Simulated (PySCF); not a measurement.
Geometries of 6 isomers of C5H6O, from PySCF 2.14.0, PBE0-D3(BJ)/def2-SVP geometry optimisation, gas phase. One conformer each, no zero-point energy, no frequencies.

Problem. Which isomer lies lowest at this level?
A.
```xyz
12
angstrom
C      1.912    0.107    0.236
C      0.445   -0.036    0.099
C     -0.486   -0.979    0.375
C     -1.688   -0.197   -0.121
C     -0.612    0.879   -0.428
O     -0.638    1.982   -0.891
H      2.157    0.980    0.861
H      2.375    0.284   -0.748
H      2.371   -0.785    0.684
H     -0.407   -1.978    0.812
H     -2.210   -0.599   -1.006
H     -2.437    0.096    0.633
```
B.
```xyz
12
angstrom
C     -1.711   -0.136   -0.381
C     -0.275    0.057   -0.029
C      0.802   -0.876   -0.215
C      1.924   -0.263    0.254
O      1.630    0.967    0.714
C      0.304    1.154    0.541
H     -2.304    0.757   -0.139
H     -1.835   -0.342   -1.456
H     -2.147   -0.988    0.166
H      0.739   -1.875   -0.644
H      2.966   -0.567    0.323
H     -0.094    2.112    0.866
```
C.
```xyz
12
angstrom
C     -2.252   -0.374    0.886
C     -1.357    0.125    0.020
C      0.069   -0.091    0.137
C      0.996    0.388   -0.718
C      2.421    0.111   -0.527
O      3.297    0.495   -1.263
H     -1.937   -0.981    1.740
H     -3.323   -0.194    0.770
H     -1.699    0.729   -0.828
H      0.409   -0.696    0.988
H      0.722    0.997   -1.586
H      2.654   -0.508    0.380
```
D.
```xyz
12
angstrom
C     -2.399    0.511    0.187
C     -1.283    0.022    0.734
C      0.030    0.159    0.044
O      0.134    0.718   -1.030
C      1.208   -0.428    0.741
C      2.427   -0.363    0.198
H     -3.373    0.423    0.674
H     -2.342    1.018   -0.782
H     -1.304   -0.491    1.701
H      1.044   -0.912    1.708
H      3.306   -0.786    0.690
H      2.554    0.129   -0.772
```
E.
```xyz
12
angstrom
C      2.358   -0.919   -0.172
C      1.211   -0.608   -0.406
C     -0.162   -0.228   -0.663
C     -1.263   -0.656    0.332
O     -1.771    0.669    0.401
C     -0.639    1.191   -0.280
H      3.375   -1.197    0.032
H     -0.438   -0.478   -1.699
H     -0.863   -1.010    1.299
H     -2.007   -1.380   -0.040
H     -0.912    1.858   -1.114
H      0.059    1.718    0.395
```
F.
```xyz
12
angstrom
C      1.813   -0.835   -0.460
C      1.082    0.255   -0.207
C      0.905    1.694   -0.122
C     -0.121    0.915    0.190
O     -1.367    0.832    0.577
C     -1.867   -0.488    0.749
H      1.385   -1.832   -0.344
H      2.850   -0.750   -0.787
H      1.337    2.683   -0.240
H     -2.945   -0.394    0.922
H     -1.687   -1.095   -0.151
H     -1.395   -0.971    1.617
```

Solution. B. That is `o1cc(C)cc1`, 17.8 kcal/mol below the next.

```tsv
SMILES	atoms numbered as above	E (Eh)	relative (kcal/mol)	relative (kJ/mol)	dipole (D)
Cc1ccoc1	[CH3:1][c:2]1[cH:3][cH:4][o:5][cH:6]1	-268.84363	0.0	0.0	0.86
CC1=CCC1=O	[CH3:1][C:2]1=[CH:3][CH2:4][C:5]1=[O:6]	-268.81531	17.8	74.3	3.07
C=C/C=C/C=O	[CH2:1]=[CH:2]/[CH:3]=[CH:4]/[CH:5]=[O:6]	-268.80991	21.2	88.5	3.90
C=CC(=O)C=C	[CH2:1]=[CH:2][C:3](=[O:4])[CH:5]=[CH2:6]	-268.80630	23.4	98.0	2.35
C#CC1COC1	[CH:1]#[C:2][CH:3]1[CH2:4][O:5][CH2:6]1	-268.74115	64.3	269.0	1.34
C=C1C=C1OC	[CH2:1]=[C:2]1[CH:3]=[C:4]1[O:5][CH3:6]	-268.72922	71.8	300.4	2.03
```

As drawn, the lowest has an aromatic ring, which the highest lacks; the highest has a three-membered ring and a C=C bond outside aromatic rings, which the lowest lacks.

Cost: 6 timed runs behind this (PBE0-D3(BJ)/def2-SVP geometry optimisation; inputs of 12 atoms) needed 20 to 86 s of wall time each (median 40 s), on one thread of Arm Neoverse V2 (where recorded). Some hosts were shared with other jobs, which can slow a run.
